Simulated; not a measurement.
# CH8OSi: reaction (exchange4)

How high is the barrier for the reaction (exchange4)? Relax the two ends, then run a nudged elastic band between them. Meant to form: Si1–O7, H6–C2; to break: Si1–C2, H6–O7. The start is a guess near the saddle point, from which both ends are pulled out.

Method: RKS revPBE-D4/def2-SVP.

## 1. Starting point

Bond lengths: Si1–C2 2.174 Å, Si1–H3 1.460 Å, Si1–H4 1.490 Å, Si1–H5 1.452 Å, Si1–O7 2.071 Å, C2–H8 1.085 Å, C2–H9 1.096 Å, C2–H10 1.085 Å, O7–H11 0.955 Å. Angles (14 of 17 angles, heavy atoms first): C2–Si1–O7 76.0°, Si1–C2–H8 94.4°, Si1–C2–H9 129.9°, Si1–C2–H10 109.7°, C2–Si1–H3 109.9°, C2–Si1–H4 92.2°, C2–Si1–H5 116.7°, H3–Si1–O7 87.8°, H4–Si1–O7 167.2°, H5–Si1–O7 81.1°, Si1–O7–H11 125.6°, H8–C2–H9 103.5°, H8–C2–H10 107.1°, H9–C2–H10 108.9°.

Coordinates:

```xyz
11

Si   -0.7853    0.7426   -0.1142
C     0.4188   -0.7761    0.8715
H    -1.6537    0.1199   -1.1091
H    -1.7115    0.8457    1.0490
H    -0.2441    2.0903   -0.1364
H     0.8369   -0.3064   -0.3773
O     0.7947    0.4318   -1.4158
H    -0.3946   -1.1388    1.4904
H     0.8615   -1.6935    0.4676
H     1.1365   -0.3020    1.5334
H     0.7406   -0.0136   -2.2593
```

## 2. Pulling towards end A

Springs on the bonds that form and break draw the guess towards this end; the thresholds are loose.

Contents of input.yaml:

```yaml
crystal:
  periodic: [false, false, false]
  atoms:
    - { symbol: Si, position_ang: [-0.7853, 0.7426, -0.1142] }
    - { symbol: C, position_ang: [0.4188, -0.7761, 0.8715] }
    - { symbol: H, position_ang: [-1.6537, 0.1199, -1.1091] }
    - { symbol: H, position_ang: [-1.7115, 0.8457, 1.049] }
    - { symbol: H, position_ang: [-0.2441, 2.0903, -0.1364] }
    - { symbol: H, position_ang: [0.8369, -0.3064, -0.3773] }
    - { symbol: O, position_ang: [0.7947, 0.4318, -1.4158] }
    - { symbol: H, position_ang: [-0.3946, -1.1388, 1.4904] }
    - { symbol: H, position_ang: [0.8615, -1.6935, 0.4676] }
    - { symbol: H, position_ang: [1.1365, -0.302, 1.5334] }
    - { symbol: H, position_ang: [0.7406, -0.0136, -2.2593] }
basis:
  gaussian: { orbitals: def2-SVP }
hamiltonian:
  xc: revpbe
  dispersion: d4
relax:
  f_tol: 0.15
  max_steps: 25
  restrain:
    - { distance: [0, 6], at: 3.07, k: 30.0 }
    - { distance: [5, 1], at: 2.37, k: 30.0 }
    - { distance: [0, 1], at: 1.87, k: 30.0 }
    - { distance: [5, 6], at: 0.97, k: 30.0 }
```

Launch:

```sh
$ dft run input.yaml --threads 2 --pin off --max-ram 3072MiB --backend cpu --events-out ev --progress --plain --runs-dir out
```

Output:

```text
Warning: RAYON_NUM_THREADS=2 ignored (pool sized by the plan → 2); use --threads N
The last accepted step is kept in <dir> (removed where the run ends without a failure and the disk answers)
Engine: dft, x86_64-unknown-linux-gnu
Functional definition: revPBE
  parameter kappa = 1.245
  parameter beta = 0.06672455060314922
  exchange = pbe_x(kappa = kappa, mu = beta*pi^2/3)
  correlation = pbe_c(beta = beta)
961 factors; their error is unknown
mean field evaluation 1: about -11073.3813 eV, gradient 6.5e1 eV
mean field evaluation 2: about -11049.9384 eV, gradient 1.2e2 eV
mean field evaluation 4: about -11082.0370 eV, gradient 9.5e0 eV
mean field evaluation 8: about -11082.2024 eV, gradient 1.8e-1 eV
mean field evaluation 16: about -11082.2025 eV, gradient 2.0e-5 eV
mean field -11082.20246647 eV, -407.2634288561 hartree, gradient 2.0e-5 eV, S^2 0.000000; 0 other end points of the search recorded, 0 dependent functions left out
the calculation of the forces begins
reference -11082.20251075 eV, -407.2634304833 hartree; 18, 18 occupied and 68, 68 virtual orbitals, 961 factors
relax step   1: F+E_penalty+E_count = -11082.76195680 eV  Δ(F+E_penalty+E_count) = +0.000e0 eV  max|allowed force component| = 2.247e0 eV/Å  E_restraint = 31.93347049 eV  max|allowed force component, restraints' pulls added| = 3.558e1 eV/Å  Δτ_max = 0.0000 Å  (26 SCF iters, accepted)
  distance Si 0 - O 6 = 2.0705 Å
  distance H 5 - C 1 = 1.3982 Å
  distance Si 0 - C 1 = 2.1744 Å
  distance H 5 - O 6 = 1.2748 Å
these checks for a lower state are left out or cut short: starts, cluster_reference, orbital_swaps, neighbouring_geometries, increment
961 factors; their error is unknown
mean field -11082.64053896 eV, -407.2795277232 hartree, gradient 1.7e-5 eV, S^2 0.000000; 0 other end points of the search recorded, 0 dependent functions left out
the calculation of the forces begins
reference -11082.64058177 eV, -407.2795292964 hartree; 18, 18 occupied and 68, 68 virtual orbitals, 961 factors
relax step   2: F+E_penalty+E_count = -11083.18673911 eV  Δ(F+E_penalty+E_count) = -4.248e-1 eV  max|allowed force component| = 3.903e0 eV/Å  E_restraint = 16.48066839 eV  max|allowed force component, restraints' pulls added| = 2.558e1 eV/Å  Δτ_max = 0.1948 Å  (33 SCF iters, accepted)
  distance Si 0 - O 6 = 2.3434 Å
  distance H 5 - C 1 = 1.6811 Å
  distance Si 0 - C 1 = 2.1367 Å
  distance H 5 - O 6 = 1.1282 Å
these checks for a lower state are left out or cut short: starts, cluster_reference, orbital_swaps, neighbouring_geometries, increment
961 factors; their error is unknown
mean field evaluation 32: about -11082.8760 eV, gradient 2.2e-5 eV
mean field -11082.87596845 eV, -407.2881795974 hartree, gradient 2.2e-5 eV, S^2 0.000000; 0 other end points of the search recorded, 0 dependent functions left out
the calculation of the forces begins
reference -11082.87601020 eV, -407.2881811316 hartree; 18, 18 occupied and 68, 68 virtual orbitals, 961 factors
relax step   3: F+E_penalty+E_count = -11083.40655031 eV  Δ(F+E_penalty+E_count) = -2.198e-1 eV  max|allowed force component| = 4.054e0 eV/Å  E_restraint = 6.88647456 eV  max|allowed force component, restraints' pulls added| = 1.303e1 eV/Å  Δτ_max = 0.1948 Å  (33 SCF iters, accepted)
  distance Si 0 - O 6 = 2.5860 Å
  distance H 5 - C 1 = 1.9447 Å
  distance Si 0 - C 1 = 2.0782 Å
  distance H 5 - O 6 = 0.9941 Å
these checks for a lower state are left out or cut short: starts, cluster_reference, orbital_swaps, neighbouring_geometries, increment
961 factors; their error is unknown
mean field -11083.41657147 eV, -407.3080463919 hartree, gradient 2.2e-5 eV, S^2 0.000000; 0 other end points of the search recorded, 0 dependent functions left out
the calculation of the forces begins
reference -11083.41661353 eV, -407.3080479375 hartree; 18, 18 occupied and 68, 68 virtual orbitals, 961 factors
relax step   4: F+E_penalty+E_count = -11083.92695969 eV  Δ(F+E_penalty+E_count) = -5.204e-1 eV  max|allowed force component| = 3.154e0 eV/Å  E_restraint = 1.69674606 eV  max|allowed force component, restraints' pulls added| = 6.349e0 eV/Å  Δτ_max = 0.1949 Å  (34 SCF iters, accepted)
  distance Si 0 - O 6 = 2.8330 Å
  distance H 5 - C 1 = 2.1635 Å
  distance Si 0 - C 1 = 1.9873 Å
  distance H 5 - O 6 = 0.9469 Å
these checks for a lower state are left out or cut short: starts, cluster_reference, orbital_swaps, neighbouring_geometries, increment
961 factors; their error is unknown
mean field -11084.01903622 eV, -407.3301865630 hartree, gradient 2.2e-5 eV, S^2 0.000000; 0 other end points of the search recorded, 0 dependent functions left out
the calculation of the forces begins
reference -11084.01907851 eV, -407.3301881174 hartree; 18, 18 occupied and 68, 68 virtual orbitals, 961 factors
relax step   5: F+E_penalty+E_count = -11084.51345970 eV  Δ(F+E_penalty+E_count) = -5.865e-1 eV  max|allowed force component| = 1.606e0 eV/Å  E_restraint = 0.07592517 eV  max|allowed force component, restraints' pulls added| = 2.425e0 eV/Å  Δτ_max = 0.1947 Å  (28 SCF iters, accepted)
  distance Si 0 - O 6 = 3.0285 Å
  distance H 5 - C 1 = 2.3286 Å
  distance Si 0 - C 1 = 1.9083 Å
  distance H 5 - O 6 = 0.9572 Å
these checks for a lower state are left out or cut short: starts, cluster_reference, orbital_swaps, neighbouring_geometries, increment
961 factors; their error is unknown
mean field -11084.21867241 eV, -407.3375230578 hartree, gradient 1.7e-5 eV, S^2 0.000000; 0 other end points of the search recorded, 0 dependent functions left out
the calculation of the forces begins
reference -11084.21871488 eV, -407.3375246184 hartree; 18, 18 occupied and 68, 68 virtual orbitals, 961 factors
relax step   6: F+E_penalty+E_count = -11084.71189605 eV  Δ(F+E_penalty+E_count) = -1.984e-1 eV  max|allowed force component| = 1.024e0 eV/Å  E_restraint = 0.01800234 eV  max|allowed force component, restraints' pulls added| = 1.433e0 eV/Å  Δτ_max = 0.1942 Å  (27 SCF iters, accepted)
  distance Si 0 - O 6 = 3.0796 Å
  distance H 5 - C 1 = 2.3871 Å
  distance Si 0 - C 1 = 1.8865 Å
  distance H 5 - O 6 = 0.9933 Å
these checks for a lower state are left out or cut short: starts, cluster_reference, orbital_swaps, neighbouring_geometries, increment
961 factors; their error is unknown
mean field -11084.25948052 eV, -407.3390227283 hartree, gradient 1.4e-5 eV, S^2 0.000000; 0 other end points of the search recorded, 0 dependent functions left out
the calculation of the forces begins
reference -11084.25952232 eV, -407.3390242642 hartree; 18, 18 occupied and 68, 68 virtual orbitals, 961 factors
relax step   7: F+E_penalty+E_count = -11084.76147579 eV  Δ(F+E_penalty+E_count) = -4.958e-2 eV  max|allowed force component| = 4.015e-1 eV/Å  E_restraint = 0.00407870 eV  max|allowed force component, restraints' pulls added| = 2.889e-1 eV/Å  Δτ_max = 0.2000 Å  (27 SCF iters, accepted)
  distance Si 0 - O 6 = 3.0695 Å
  distance H 5 - C 1 = 2.3746 Å
  distance Si 0 - C 1 = 1.8858 Å
  distance H 5 - O 6 = 0.9700 Å
these checks for a lower state are left out or cut short: starts, cluster_reference, orbital_swaps, neighbouring_geometries, increment
961 factors; their error is unknown
mean field evaluation 64: about -11084.2584 eV, gradient 2.0e-1 eV
mean field -11084.25853702 eV, -407.3389880551 hartree, gradient 7.2e-6 eV, S^2 0.000000; 0 other end points of the search recorded, 0 dependent functions left out
the calculation of the forces begins
reference -11084.25857877 eV, -407.3389895895 hartree; 18, 18 occupied and 68, 68 virtual orbitals, 961 factors
relax step   8: F+E_penalty+E_count = -11084.76371391 eV  Δ(F+E_penalty+E_count) = -2.238e-3 eV  max|allowed force component| = 5.433e-1 eV/Å  E_restraint = 0.00293184 eV  max|allowed force component, restraints' pulls added| = 6.051e-1 eV/Å  Δτ_max = 0.1074 Å  (27 SCF iters, accepted)
  distance Si 0 - O 6 = 3.0679 Å
  distance H 5 - C 1 = 2.3710 Å
  distance Si 0 - C 1 = 1.8826 Å
  distance H 5 - O 6 = 0.9645 Å
these checks for a lower state are left out or cut short: starts, cluster_reference, orbital_swaps, neighbouring_geometries, increment
961 factors; their error is unknown
mean field -11084.27332332 eV, -407.3395314417 hartree, gradient 1.3e-5 eV, S^2 0.000000; 0 other end points of the search recorded, 0 dependent functions left out
the calculation of the forces begins
reference -11084.27336544 eV, -407.3395329897 hartree; 18, 18 occupied and 68, 68 virtual orbitals, 961 factors
relax step   9: F+E_penalty+E_count = -11084.77696604 eV  Δ(F+E_penalty+E_count) = -1.325e-2 eV  max|allowed force component| = 4.465e-1 eV/Å  E_restraint = 0.00640147 eV  max|allowed force component, restraints' pulls added| = 4.900e-1 eV/Å  Δτ_max = 0.2000 Å  (27 SCF iters, accepted)
  distance Si 0 - O 6 = 3.0701 Å
  distance H 5 - C 1 = 2.3766 Å
  distance Si 0 - C 1 = 1.8864 Å
  distance H 5 - O 6 = 0.9806 Å
these checks for a lower state are left out or cut short: starts, cluster_reference, orbital_swaps, neighbouring_geometries, increment
961 factors; their error is unknown
mean field -11084.26663766 eV, -407.3392857481 hartree, gradient 9.2e-6 eV, S^2 0.000000; 0 other end points of the search recorded, 0 dependent functions left out
the calculation of the forces begins
reference -11084.26668004 eV, -407.3392873058 hartree; 18, 18 occupied and 68, 68 virtual orbitals, 961 factors
relax step  10: F+E_penalty+E_count = -11084.76860874 eV  Δ(F+E_penalty+E_count) = +8.357e-3 eV  max|allowed force component| = 8.316e-1 eV/Å  E_restraint = 0.01239137 eV  max|allowed force component, restraints' pulls added| = 1.289e0 eV/Å  Δτ_max = 0.1950 Å  (27 SCF iters, rejected (line search))
  distance Si 0 - O 6 = 3.0694 Å
  distance H 5 - C 1 = 2.3772 Å
  distance Si 0 - C 1 = 1.8868 Å
  distance H 5 - O 6 = 0.9922 Å
these checks for a lower state are left out or cut short: starts, cluster_reference, orbital_swaps, neighbouring_geometries, increment
961 factors; their error is unknown
mean field -11084.27797884 eV, -407.3397025289 hartree, gradient 1.6e-5 eV, S^2 0.000000; 0 other end points of the search recorded, 0 dependent functions left out
the calculation of the forces begins
reference -11084.27802094 eV, -407.3397040760 hartree; 18, 18 occupied and 68, 68 virtual orbitals, 961 factors
relax step  11: F+E_penalty+E_count = -11084.78050941 eV  Δ(F+E_penalty+E_count) = -3.543e-3 eV  max|allowed force component| = 3.960e-1 eV/Å  E_restraint = 0.00431828 eV  max|allowed force component, restraints' pulls added| = 1.187e-1 eV/Å  Δτ_max = 0.0600 Å  (27 SCF iters, accepted)
  distance Si 0 - O 6 = 3.0694 Å
  distance H 5 - C 1 = 2.3750 Å
  distance Si 0 - C 1 = 1.8859 Å
  distance H 5 - O 6 = 0.9732 Å
961 factors; their error is unknown
mean field evaluation 96: about -11084.3260 eV, gradient 1.1e0 eV
mean field -11084.27797884 eV, -407.3397025289 hartree, gradient 1.6e-5 eV, S^2 0.000000; 1 other end points of the search recorded, 0 dependent functions left out
the calculation of the forces begins
reference -11084.27802094 eV, -407.3397040760 hartree; 18, 18 occupied and 68, 68 virtual orbitals, 961 factors
Total energy: -11084.78055151 eV, -407.3581717339 hartree
Atom 0 at    -1.000045     0.646229     0.279606 Å, force    -0.180436     0.396033    -0.295146 eV/Å
Atom 1 at     0.178499    -0.672352     0.934513 Å, force     0.160755    -0.350869     0.387385 eV/Å
Atom 2 at    -1.628714     0.205178    -1.015177 Å, force    -0.030492    -0.002568     0.004124 eV/Å
Atom 3 at    -2.128357     0.867633     1.259089 Å, force     0.030843    -0.075222     0.033180 eV/Å
Atom 4 at    -0.317401     1.965917     0.093329 Å, force    -0.014939     0.059056    -0.002050 eV/Å
Atom 5 at     1.560857    -0.190263    -0.935595 Å, force     0.160494     0.040659     0.044222 eV/Å
Atom 6 at     1.318304     0.347436    -1.709709 Å, force    -0.027219    -0.063067    -0.060154 eV/Å
Atom 7 at    -0.294775    -1.186092     1.794333 Å, force     0.022588    -0.091135     0.057123 eV/Å
Atom 8 at     0.421225    -1.457925     0.192351 Å, force    -0.042063    -0.006225    -0.049101 eV/Å
Atom 9 at     1.131520    -0.243790     1.308546 Å, force    -0.036320     0.053096    -0.012084 eV/Å
Atom 10 at     0.758686    -0.282072    -2.201485 Å, force    -0.043211     0.040241    -0.107499 eV/Å
Dipole moment:     0.073064    -0.453361     0.088728 e Å
```

Run time: 11 s. Hardware: 2 threads of Intel Xeon Platinum 8488C (Sapphire Rapids), shared host; peak memory 0.14 GiB.

The steps of the relaxation:

```
step  energy from step 1 (eV)  largest force component (eV/Å)
   1                   0.0000                          2.2470
   2                  -0.4248                          3.9031
   3                  -0.6446                          4.0537
   4                  -1.1650                          3.1545
   5                  -1.7515                          1.6065
   6                  -1.9499                          1.0238
   7                  -1.9995                          0.4015
   8                  -2.0018                          0.5433
   9                  -2.0150                          0.4465
 10x                  -2.0067                          0.8316
  11                  -2.0186                          0.3960
```

Step 1 is the start. 1 step was tried and not accepted (marked x). Energies and forces in the table leave out the springs, which the log lists apart; the run stops on the force with the springs' pull added.

After: Bond lengths: Si1–C2 1.886 Å, Si1–H3 1.505 Å, Si1–H4 1.510 Å, Si1–H5 1.497 Å, H6–O7 0.973 Å, C2–H8 1.108 Å, C2–H9 1.108 Å, C2–H10 1.110 Å, O7–H11 0.975 Å. Angles: Si1–C2–H8 109.1°, Si1–C2–H9 113.6°, Si1–C2–H10 112.6°, H8–C2–H9 106.5°, H8–C2–H10 106.5°, H9–C2–H10 108.1°, C2–Si1–H3 110.8°, C2–Si1–H4 110.1°, C2–Si1–H5 112.0°, H3–Si1–H4 106.8°, H3–Si1–H5 110.0°, H4–Si1–H5 107.0°, H6–O7–H11 100.8°.

Pairs that crossed the distance rule for bonds on the way: came closer H6–O7; moved apart Si1–O7.

## 3. Relaxing end A

It starts where the restrained run ended.

Contents of input.yaml:

```yaml
crystal:
  periodic: [false, false, false]
  atoms:
    - { symbol: Si, position_ang: [-1.000045, 0.646229, 0.279606] }
    - { symbol: C, position_ang: [0.178499, -0.672352, 0.934513] }
    - { symbol: H, position_ang: [-1.628714, 0.205178, -1.015177] }
    - { symbol: H, position_ang: [-2.128357, 0.867633, 1.259089] }
    - { symbol: H, position_ang: [-0.317401, 1.965917, 0.093329] }
    - { symbol: H, position_ang: [1.560857, -0.190263, -0.935595] }
    - { symbol: O, position_ang: [1.318304, 0.347436, -1.709709] }
    - { symbol: H, position_ang: [-0.294775, -1.186092, 1.794333] }
    - { symbol: H, position_ang: [0.421225, -1.457925, 0.192351] }
    - { symbol: H, position_ang: [1.13152, -0.24379, 1.308546] }
    - { symbol: H, position_ang: [0.758686, -0.282072, -2.201485] }
basis:
  gaussian: { orbitals: def2-SVP }
hamiltonian:
  xc: revpbe
  dispersion: d4
relax:
  f_tol: 0.03
  max_steps: 50
```

Launch:

```sh
$ dft run input.yaml --threads 2 --pin off --max-ram 3072MiB --backend cpu --events-out ev --progress --plain --runs-dir out
```

Output (excerpt; [...] marks lines left out):

```text
Warning: RAYON_NUM_THREADS=2 ignored (pool sized by the plan → 2); use --threads N
[...]
Functional definition: revPBE
[...]
961 factors; their error is unknown
[...]
mean field -11084.27795462 eV, -407.3397016388 hartree, gradient 2.5e-5 eV, S^2 0.000000; 0 other end points of the search recorded, 0 dependent functions left out
[...]
reference -11084.27799640 eV, -407.3397031744 hartree; 18, 18 occupied and 68, 68 virtual orbitals, 961 factors
[...]
relax step  13: F+E_penalty+E_count = -11084.87050567 eV  Δ(F+E_penalty+E_count) = -5.898e-3 eV  max|allowed force component| = 6.353e-2 eV/Å  Δτ_max = 0.0729 Å  (27 SCF iters, accepted)
[...]
relax step  14: F+E_penalty+E_count = -11084.87392913 eV  Δ(F+E_penalty+E_count) = -3.423e-3 eV  max|allowed force component| = 1.229e-1 eV/Å  Δτ_max = 0.0733 Å  (27 SCF iters, accepted)
[...]
961 factors; their error is unknown
```

[end of part 1 of 4]
